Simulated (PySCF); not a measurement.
Molecule: fluorosilane, sum formula SiH3F, charge 0, multiplicity 1. 
Geometry from a B3LYP-D3(BJ)/def2-TZVP (unnamed code) optimisation:
```
Si
F 1 1.6061
H 1 1.4771 2 108.27
H 1 1.4771 3 110.64 2 -118.50
H 1 1.4771 3 110.64 4 -122.99
```
Charge 0, spin multiplicity 1.

Dispersion corrections to the total energy (kcal/mol) from the dftd3 and dftd4 libraries through PySCF: D3(BJ) without and D4 with the three-body term, each with the damping fitted for the functional named.

| functional | D3(BJ) | D4 |
|---|---|---|
| B3LYP | -2.12 | -1.76 |
| r2SCAN | -0.29 | -0.24 |
| PBE0 | -1.00 | -0.89 |
| PW6B95 | … | -1.03 |
| BP86 | -1.86 | … |
| BLYP | -2.60 | … |
| HF | -12.26 | -4.42 |

Task: Fill in the missing entries.

Result: 
- PW6B95, D3(BJ): -0.56
- BP86, D4: -1.39
- BLYP, D4: -2.50
